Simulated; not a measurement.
1T (CdI2-type) SnSe2, treated with G0W0@PBEsol (plane waves, hard PAW, contour deformation).

The same calculation (at the measured cell, 25.726 Å³/atom) with different numerical settings; throughout: k mesh 3×3×2:

```
run  response cutoff (eV)  empty bands  quasiparticle gap on the mesh (eV)  quasiparticle gap at Γ (eV)
---  --------------------  -----------  ----------------------------------  ---------------------------
1                     100          322                               1.611                        1.611
2                     150          591                               1.616                        1.616
3                     200          911                               1.610                        1.610
4                     250         1273                               1.606                        1.606
5                     300         1673                               1.605                        1.605
```

In the column quasiparticle gap on the mesh (eV) the first row differs from the last by +0.006 and the next to last by +0.001.

The last row is no converged limit: other settings stay fixed. The mesh leaves out M and L, and the conduction band minimum of 1T SnSe2 lies at L. The gap on the mesh is therefore the direct gap at Γ, not the smaller, indirect fundamental gap.

Spin–orbit coupling is not included.

Note: filled d or f shells below the valence bands can shift G0W0 gaps through exchange with them, which wasn't tested here.
